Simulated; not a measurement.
We consider MgSiN2 (Pna2₁, No. 33), described by PBE (PAW).

Settings: plane-wave cutoff 520 eV, 6×6×8 k mesh (along the axes of the cell as run), Fermi–Dirac smearing 0.01 eV, scalar-relativistic PAW data made under PBE.

Cell (measured lattice):

```cif
data_Mg4N8Si4
_chemical_formula_sum 'N8 Si4 Mg4'
_space_group_name_H-M_alt 'P 1'
_space_group_IT_number 1
_cell_length_a 5.27080
_cell_length_b 6.46920
_cell_length_c 4.98400
_cell_angle_alpha 90.000
_cell_angle_beta 90.000
_cell_angle_gamma 90.000
loop_
_space_group_symop_operation_xyz
  'x, y, z'
loop_
_atom_site_label
_atom_site_type_symbol
_atom_site_fract_x
_atom_site_fract_y
_atom_site_fract_z
_atom_site_occupancy
N1 N 0.04860 0.09560 0.34720 1
N2 N 0.95140 0.90440 0.84720 1
N3 N 0.45140 0.59560 0.84720 1
N4 N 0.54860 0.40440 0.34720 1
N5 N 0.10860 0.65530 0.41020 1
N6 N 0.89140 0.34470 0.91020 1
N7 N 0.39140 0.15530 0.91020 1
N8 N 0.60860 0.84470 0.41020 1
Si1 Si 0.06930 0.12490 0.00000 1
Si2 Si 0.93070 0.87510 0.50000 1
Si3 Si 0.43070 0.62490 0.50000 1
Si4 Si 0.56930 0.37510 0.00000 1
Mg1 Mg 0.08450 0.62250 0.98660 1
Mg2 Mg 0.91550 0.37750 0.48660 1
Mg3 Mg 0.41550 0.12250 0.48660 1
Mg4 Mg 0.58450 0.87750 0.98660 1
```

**Question.** Give the computed band gap and smallest direct gap on the k points sampled.

**Answer.** 
- band gap: 4.15 eV (indirect)
- smallest direct gap on the k points sampled: 4.58 eV

Note: cell and atoms aren't relaxed at this level (largest force component 0.15 eV/Å, pressure 4.1 GPa).

The computed numbers hold no vibrational or temperature effects.
